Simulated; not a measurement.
# B2H2 (singlet): the correlation ladder at a displaced geometry (v1), cc-pVTZ

One table from this session's results is given with a row withheld; the runs are named, their logs left out.

The runs use an electronic-structure code, Gaussian basis; cc-pVTZ, core rule «outside noble gas», up to 2 orbitals frozen.

The runs, in order: UHF; CCSD(T) on RHF; CCSD(T) on UHF; BCCD(T) on RHF; CISD; CCSDT(Q) on RHF.

12 further runs of the same task are left out: 3 for a known fault of the program, 1 for a mislabelled method, 3 that didn't finish, 5 set aside as unsound or not needed.

### What is computed

The geometry is a PBE0/def2-TZVP stationary point (not a proven minimum) with its atoms shifted at random (size 0.040 Å).

4 atoms, charge 0, spin multiplicity 1.

Atoms are counted from 1 here; the program's logs count them from 0.

Bond lengths: B1–B2 1.774 Å, B1–H3 1.211 Å, B1–H4 1.205 Å. Angles: B2–B1–H3 118.6°, B2–B1–H4 119.3°, H3–B1–H4 122.1°.

As a file:

```xyz
4
B2H2
B     0.0007    0.0064    0.7613
B    -0.0001   -0.0098   -1.0123
H     0.0479    1.0735    1.3311
H    -0.0549   -1.0373    1.3609
```

The first run:

The input, in.yaml:

```yaml
crystal:
  periodic: [false, false, false]
  atoms:
    - {symbol: B, position_ang: [0.000744, 0.006380, 0.761316]}
    - {symbol: B, position_ang: [-0.000089, -0.009763, -1.012301]}
    - {symbol: H, position_ang: [0.047875, 1.073532, 1.331106]}
    - {symbol: H, position_ang: [-0.054902, -1.037252, 1.360909]}
basis:
  gaussian: {orbitals: cc-pVTZ}
magnetization: {spin_polarized: true, initial_magnetization: 0}
hamiltonian: {xc: hf}
output: {orbitals: {seedname: orbitals}}
```

Started as:

```sh
dft run in.yaml --threads 1 --pin off --events-out ev --progress --plain --max-ram 2393MiB
```

Steps of the session up to this table: UHF; CCSD(T) on RHF; CCSD(T) on UHF; BCCD(T) on RHF; CISD; CCSDT(Q) on RHF.

One table of the session follows, with a row left open; its other results are not shown here.

```
   method  from RCCSDT(Q) (meV)
      RHF               +5647.3
      UHF               +5047.0
     RMP2               +1271.9
     UMP2               +1121.2
     CISD                +606.2
    RCCSD                +200.9
    UCCSD                +133.1
 RCCSD(T)                 +39.2
 UCCSD(T)                     ?
  BCCD(T)                 +38.5
   RCCSDT                  +8.5
RCCSDT(Q)                     0
```

Q: Estimate the row for UCCSD(T) from the others.

The run gave: from RCCSDT(Q) (meV): -23.9. In the column «from RCCSDT(Q) (meV)» it is the lowest.

Among the levels timed on like hardware and quicker than the yardstick, those that no quicker one beats, quickest first: RCCSD(T) (2.3 s, +39.2 meV); BCCD(T) (3.1 s, +38.5 meV); UCCSD(T) (30 s, -23.9 meV).

To keep in mind: The determinant is far from a pure spin state, so its energy mixes those of several spin states (harmless only where they are near-degenerate, as at dissociation). Warnings: restricted reference is unstable; spin contamination. Restricted and unrestricted rows rest on different reference determinants; where their highest levels disagree by more than a few hundredths of an eV, they describe different states and don't form one ladder.

Timing: 6 timed runs behind this (inputs of 4 atoms) took 2.3 s to 4.3 min of wall time each (median 5.6 s), on one thread of Arm Neoverse V1. Of these: BCCD(T)/cc-pVTZ, 3.1 s; CCSD(T)/cc-pVTZ (2 runs), 2.3 to 30 s each; CCSDT(Q)/cc-pVTZ, 4.3 min. The times give a sense of scale, and aren't a controlled comparison. The hosts were shared, and the program was a development build.
